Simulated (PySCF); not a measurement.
# MgO (magnesium oxide): CCSD(T)/STO-3G

What is the vertical singlet–triplet gap of MgO (magnesium oxide) at CCSD(T)/STO-3G? Input form: a Python script.

Program for the calculation: PySCF 2.14.0.

21 further runs of the same task are left out: 7 that didn't finish, 14 set aside as unsound or not needed.

## 1. Starting point

MgO: 2 atoms, total charge 0, spin state singlet. As SMILES, `[O]=[Mg]`. The shape comes from GFN2-xTB, which is rough for such elements, and wasn't checked as a minimum.

Bond lengths: O1–Mg2 1.642 Å.

## 2. A single-point energy at CCSD(T)/STO-3G

input.xyz reads:

```xyz
2
MgO
O      0.000000     0.000000     0.000000
Mg     0.000000     0.000000     1.641970
```

calc.py reads:

```python
from pyscf import gto, cc

system = gto.M(
    atom='input.xyz',
    max_memory=1860,
    verbose=3,
    charge=0,
    basis='sto-3g',
)

myscf = system.RHF()
myscf.conv_tol = 1e-10
myscf.kernel()
if not myscf.converged:
    myscf = myscf.newton().run(myscf.mo_coeff, myscf.mo_occ)

mycc = cc.CCSD(myscf, frozen=2)
mycc.kernel()
e_t = mycc.ccsd_t()
e_final = mycc.e_tot + e_t
print('E = %.10f Eh' % e_final)
```

Launch:

```bash
$ OMP_NUM_THREADS=1 python calc.py
```

The log of the run:

```text
converged SCF energy = -270.769324227381
E(CCSD) = -270.897272740662  E_corr = -0.1279485132814582
CCSD(T) correction = -0.00810678023447948
E = -270.9053795209 Eh
```

Run time: 0.68 s. Hardware: 1 thread of Arm Neoverse V2, shared host; peak memory 0.12 GiB.

## 3. The triplet

calc.py reads:

```python
from pyscf import gto, scf, cc

molecule = gto.M(
    atom=[
    ('O', (0.000000, 0.000000, 0.000000)),
    ('Mg', (0.000000, 0.000000, 1.641970)),
],
    charge=0,
    spin=2,
    basis='sto-3g',
    max_memory=1860,
    verbose=3,
)

calc0 = scf.UHF(molecule)
calc0.conv_tol = 1e-10
calc0.kernel()
if not calc0.converged:
    calc0 = calc0.newton().run(calc0.mo_coeff, calc0.mo_occ)

mycc = cc.CCSD(calc0, frozen=2)
mycc.kernel()
e_t = mycc.ccsd_t()
e_tot = mycc.e_tot + e_t
print('Final energy', e_tot)
```

Launch:

```bash
$ OMP_NUM_THREADS=1 python calc.py
```

The log of the run:

```text
WARN: HOMO -0.0278024965776726 >= LUMO -0.463534354666766

converged SCF energy = -270.850107058662  <S^2> = 2.0076601  2S+1 = 3.0051024
E(UCCSD) = -270.8912841779701  E_corr = -0.04117711930805436
UCCSD(T) correction = -0.00251541896490919
Final energy -270.893799596935
```

Run time: 0.66 s. Hardware: 1 thread of Arm Neoverse V2, shared host; peak memory 0.1 GiB.

## 4. What came out

Level: CCSD(T)/STO-3G, 2 core orbitals frozen.

```
                                                           quantity          value
                                              singlet: total energy  -270.90538 Eh
                      singlet: dipole moment (Hartree–Fock density)         5.22 D
                       singlet: HOMO energy (Hartree–Fock orbitals)       -3.12 eV
                       singlet: LUMO energy (Hartree–Fock orbitals)        8.16 eV
                     singlet: HOMO–LUMO gap (Hartree–Fock orbitals)       11.28 eV
               singlet: correlation energy (2 core orbitals frozen)     -136.1 mEh
                                            singlet: (T) correction      -8.11 mEh
                                             singlet: T1 diagnostic          0.032
                                              triplet: total energy  -270.89380 Eh
                      triplet: dipole moment (Hartree–Fock density)         3.18 D
triplet: HOMO energy (Hartree–Fock orbitals) (highest over α and β)       -2.25 eV
 triplet: LUMO energy (Hartree–Fock orbitals) (lowest over α and β)       10.31 eV
               triplet: correlation energy (2 core orbitals frozen)      -43.7 mEh
                                            triplet: (T) correction      -2.52 mEh
                         triplet: ⟨S²⟩ of the reference determinant          2.008
                                             triplet: T1 diagnostic          0.014
                   vertical energy of the triplet above the singlet       0.315 eV
```

**Reading.** At this shape the triplet lies 0.32 eV (30.4 kJ/mol) above the singlet. In a minimal basis such a difference can be off by several eV, whatever the method. The T1 diagnostic (singlet) of 0.032 is above the customary mark for such species, so a single reference may not serve. The triples (singlet) make up 6.0 % of the correlation energy. The triples (triplet) make up 5.8 % of the correlation energy.
